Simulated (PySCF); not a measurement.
Species: N-methylpropionamide, C₄H₉NO.
SMILES: `O=C(NC)CC`

Torsions of this conformer, `[CH3:1][CH2:2][C:3](=[O:4])[NH:5][CH3:6]`: C1–C2–C3–O4 0°, C2–C3–N5–C6 180°.

The closed-shell ground state was solved at several levels (PySCF, density fitting, gas phase, non-relativistic). One conformer (not necessarily the lowest) at the GFN2-xTB geometry, without solvent, vibrations or thermal averaging.

| level | basis functions | total energy (Eh) | HOMO (eV) | LUMO (eV) | gap (eV) | dipole (D) |
| --- | --- | --- | --- | --- | --- | --- |
| B3LYP/def2-SVPD | 195 | -287.6528 | -7.10 | 0.16 | 7.26 | 3.71 |
| PBE0/def2-SVPD | 195 | -287.3160 | -7.35 | 0.48 | 7.83 | 3.72 |
| B3LYP/pcJ-1 | 252 | -287.8599 | -6.98 | 0.75 | 7.73 | 3.70 |

Task: Estimate the row for PBE0/pcSseg-1, a basis of 147 functions; the other rows only guide the guess.

Result: Total energy -287.4732 Eh, HOMO -7.25 eV, LUMO 1.03 eV, gap 8.28 eV, dipole 3.68 D.

Task: Over all these levels, which gives the widest orbital gap and which the narrowest?

Result: PBE0/pcSseg-1 (global hybrid, 25 % exact exchange) has the widest, 8.28 eV, and B3LYP/def2-SVPD (global hybrid, 20 % exact exchange) the narrowest, 7.26 eV. Functional and basis both differ between the two, so the spread mixes both effects.

Task: How far do the dipole and the HOMO energy spread over the levels?

Result: The dipole runs from 3.68 to 3.72 D (mean 3.70 D) and the HOMO from -7.35 to -6.98 eV.

Wall times with 15 atoms in the input: PBE0/pcSseg-1 NMR shielding, 14 s; TDDFT PBE0/def2-SVPD, 21 s; TDDFT B3LYP/def2-SVPD, 25 s; B3LYP/pcJ-1 indirect spin-spin coupling, 35 s. They ran on one thread of Arm Neoverse V2 (where recorded). The times give a sense of scale, and aren't a controlled comparison. Some hosts were shared with other jobs, which can slow a run.
